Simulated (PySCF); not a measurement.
Where the electron goes

Compound: C₄H₇F.
Geometry (PBE0-D3(BJ)/def2-SVP, Å), atoms numbered from 1 in this order:
```
atom  x, y, z in Å
F1     2.1906    1.0243   -0.1244
C2     1.4531   -0.1135    0.0976
C3     0.1012   -0.0048   -0.5298
C4    -1.0628   -0.7190    0.0940
C5    -0.9787    0.7749    0.1591
H6     1.3566   -0.2597    1.1887
H7     2.0129   -0.9714   -0.3147
H8     0.1192    0.0477   -1.6238
H9    -0.8832   -1.2826    1.0150
H10   -1.7998   -1.1781   -0.5692
H11   -0.7363    1.2359    1.1210
H12   -1.6574    1.3635   -0.4625
```

Level of theory: PySCF, TDDFT CAM-B3LYP/def2-SVPD, vertical, gas phase, core orbitals frozen in the response.

Kohn–Sham orbitals with the atoms that hold most of them (Löwdin shares over 4%, at most four atoms; ? is withheld):

| orbital | ε (eV) | atoms |
| --- | --- | --- |
| HOMO-3 | -11.46 | F1 48%, C2 17%, H7 10%, C5 6% |
| HOMO-2 | -11.09 | F1 29%, C2 22%, C3 21%, H6 10% |
| HOMO-1 | -10.17 | C4 37%, C3 24%, C5 17%, F1 7% |
| HOMO | -9.92 | ? |
| LUMO | 1.50 | ? |
| LUMO+1 | 1.91 | F1 12%, C4 12%, H10 11%, H11 11% |
| LUMO+2 | 1.98 | H8 25%, C3 12%, H6 11%, H12 10% |

Q: Give the leading atoms of the LUMO.

A: C4 (bonded to 2 C and 2 H) 20%; C2 (bonded to C, F and 2 H) 13%; C5 (bonded to 2 C and 2 H) 10%; H9 (bonded to C) 10%. By element: carbon 44% or more, hydrogen 10% or more.

Q: Give the leading atoms of the HOMO.

A: C5 (bonded to 2 C and 2 H) 32%; C3 (bonded to 3 C and H) 26%; C4 (bonded to 2 C and 2 H) 12%; C2 (bonded to C, F and 2 H) 8%.

Q: How does S1 compare with the orbital gap of 11.42 eV?

A: S1 is at 8.31 eV (f = 0.0099), 3.11 eV below the gap, made of HOMO→LUMO (83%), HOMO→LUMO+2 (11%). Without the coupling terms of the response equations the lowest excitation would equal the gap.

Q: One configuration dominates each of S1, S2, S4 and S7. Which, and how do the shares of the two leading atoms of either orbital change from the occupied to the empty one?

A: 
- S1 (8.31 eV, f 0.0099), HOMO→LUMO (83%): C5 32% → 10%, C3 26% → at most 10%, C4 12% → 20%, C2 8% → 13%
- S2 (8.48 eV, f 0.0017), HOMO-1→LUMO (84%): C4 37% → 20%, C3 24% → at most 10%, C2 at most 7% → 13%
- S4 (8.81 eV, f 0.037), HOMO→LUMO+1 (87%): C5 32% → at most 11%, C3 26% → at most 11%, F1 at most 9% → 12%, C4 12% → 12%
- S7 (9.08 eV, f 0.038), HOMO-1→LUMO+1 (83%): C4 37% → 12%, C3 24% → at most 11%, F1 7% → 12%

On Arm Neoverse V1, one thread (shared host), this took 96 s of wall time (grids of density and orbitals included) and 0.71 GiB of memory at its peak.

One conformer stands for the species.
